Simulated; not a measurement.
## GeF$_{3}$⁺, singlet in cc-pVDZ: errors against RCCSDT(Q)

Geometry: that of the GeF3, doublet, kept fixed.

```csv
atom,x (Å),y (Å),z (Å)
Ge,0.0016,0.0003,-0.2869
F,1.5901,0.0093,0.3745
F,-0.8065,1.3736,0.3628
F,-0.7897,-1.3841,0.3597
```

Basis cc-pVDZ. Correlated methods freeze the noble-gas cores and the filled d shells of p-block atoms, which leaves 24 electrons in 52 orbitals. R marks a restricted (for open shells ROHF) determinant. Active spaces: valence = (18e, 13o, short of the full valence) chosen from the atoms' valence shells. No spin–orbit coupling is included, and no scalar relativity.

Full CI isn't at hand for all of this; RCCSDT(Q) serves as the reference, and is uncertain by about the last step of the cluster series.

```
UHF ⟨S²⟩                          : 0.000
T1 diagnostic (RCCSD)             : 0.0234
largest doubles amplitude (RCCSD) : 0.036
```

Task: From what is known of these methods and the diagnostics, rank them by the size of their error in total energy against RCCSDT(Q) in cc-pVDZ, smallest first (an estimate: the text doesn't fix the numbers).
A. NEVPT2 (valence space)
B. RMP2
C. RHF
D. RCCSDT
E. RCCSD

Result: D (2.65 mEh), B (17.61 mEh), E (20.47 mEh), A (47.51 mEh), C (686.62 mEh).

All errors are against RCCSDT(Q) in cc-pVDZ. The usual hierarchy is broken: RMP2 lies nearer than RCCSD.

Natural occupations of CASSCF (valence space) about the gap: 1.988 1.988 1.971 1.951 1.951 0.081 0.031 0.031 0.031; effectively unpaired electrons, Σ n²(2−n)², 0.06.

Time and hardware: 66 timed runs behind this (inputs of 4 atoms; 3 unconverged or failed) lasted 0.54 s to 3.2 min of wall time each (median 15 s), on 1 to 2 threads of AMD EPYC 7R13, plus one NVIDIA H100 GPU for 15 of the runs. The hosts and some GPUs were shared, and the program was a development build.
